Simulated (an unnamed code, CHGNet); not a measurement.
For HgI (I4/mmm, No. 139), the machine-learned potential CHGNet 0.3.0 (trained on PBE and PBE+U data) gives:

equilibrium lattice constant a: 5.351 Å
lattice parameter c: 12.303 Å

Problem. What does LDA (unnamed code, plane waves, PAW) give for the same quantities?

Solution. 
- lattice constant a: 4.698 Å (drops by 12 %)
- lattice parameter c: 11.570 Å (falls by 6.0 %)

Changes are worked out from the printed values.

Unless a cell is named, each level is at its own relaxed cell (CHGNet 0.3.0 44.03, LDA 31.92 Å³/atom).

Levels without +SOC leave out spin–orbit coupling, which shifts energies and cells of such heavy elements.

The unnamed code's density-functional and Hartree–Fock values are scalar-relativistic unless marked +SOC, with PAW data made under PBE.
